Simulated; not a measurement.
A first try at a ladder of methods at one geometry of C3H5FS, SMILES FCCC=S, using the program, Python API.

The script, `c3h5fs_methods.py`:
```python
"""C3H5FS at several levels of theory."""

from pathlib import Path

import dft as az
import numpy as np


def main() -> None:
    c3h5fs = (
        az.Crystal.molecule()
        .atom("F", (-2.237, -0.3369, -0.2098))
        .atom("C", (-1.0559, 0.3295, -0.303))
        .atom("C", (0.0483, -0.565, 0.2207))
        .atom("C", (1.3429, 0.2003, 0.2711))
        .atom("S", (2.6087, -0.124, -0.7729))
        .atom("H", (-0.8966, 0.5963, -1.3522))
        .atom("H", (-1.1428, 1.2521, 0.2793))
        .atom("H", (-0.1948, -0.8905, 1.2383))
        .atom("si2", (0.1247, -1.4672, -0.3953))
        .atom("H", (1.4025, 1.0054, 1.0237))
    )

    job = c3h5fs.calculation().basis(gaussian="def2-SVP")

    print("functional    E (Ha)        dipole (D)   HOMO (eV)  LUMO (eV)")
    for name in ["revpbe", "pbe", "b3lyp", "lda"]:
        data = job.functional(name).forces().orbitals().run(threads=1, runs_dir="runs").report
        lines = Path(data["orbitals_path"]).read_text().splitlines()
        field_of = lambda key: [line.split("=")[1].strip() for line in lines if line.startswith(key)]
        orbitals = [(27.211386 * float(e), s, float(n)) for e, s, n in zip(field_of("Ene="), field_of("Spin="), field_of("Occup="))]
        homo = max(e for e, _, n in orbitals if n > 0.5)
        lumo = min(e for e, _, n in orbitals if n < 0.5)
        dipole = 4.803205 * np.linalg.norm(data["charge_distribution"]["dipole_moment_e_ang"])
        print(f"{name:10s} {data['free_energy_ev'] / 27.211386246:14.6f} {dipole:9.3f} {homo:11.3f} {lumo:10.3f}")


if __name__ == "__main__":
    main()
```

Output of `python c3h5fs_methods.py`:
```text
Traceback (most recent call last):
  File "c3h5fs_methods.py", line 39, in <module>
    main()
    ~~~~^^
  File "c3h5fs_methods.py", line 20, in main
    .atom("si2", (0.1247, -1.4672, -0.3953))
     ~~~~^^^^^^^^^^^^^^^^^^^^^^^^^^^^^^^^^^^
  ...
dft.errors.InputError: .atom('si2', …): `si2` is not an element symbol (H … Og, case-exact)
```
(Library frames cut from the traceback.)

What is wrong, and how is it mended?

The fault: the element symbol isn't valid. The correction:

```diff
--- before
+++ after
@@ -19,3 +19,3 @@
         .atom("H", (-0.1948, -0.8905, 1.2383))
-        .atom("si2", (0.1247, -1.4672, -0.3953))
+        .atom("H", (0.1247, -1.4672, -0.3953))
         .atom("H", (1.4025, 1.0054, 1.0237))
```

The mended script runs so:

```console
$ python c3h5fs_methods.py
functional    E (Ha)        dipole (D)   HOMO (eV)  LUMO (eV)
revpbe        -614.896603     1.466      -5.212     -3.320
pbe           -614.610680     1.441      -5.236     -3.374
b3lyp         -615.053150     1.444      -6.262     -2.628
lda           -611.924736     1.411      -5.313     -3.537
```

Caveats:
- Total energies depend on the basis set; only differences at equal settings carry meaning.
- The geometry is a force-field or estimated start, not a minimum of this method, and the basis set is short of its limit. A lower total doesn't mark the better method: functionals have no common bound, and MP2 and coupled cluster aren't variational.
- b3lyp holds the VWN-RPA fit, as in Gaussian; the form of ORCA and Turbomole is b3lyp5.
- Levels such as HOMO and LUMO are orbital energies: with these approximate functionals they aren't the ionisation energy and electron affinity, and their gap isn't the fundamental gap.
- It ran for 8.9 s on 1 thread of Intel(R) Xeon(R) Processor @ 2.30GHz, with other jobs on the host, peak memory 0.3 GiB.
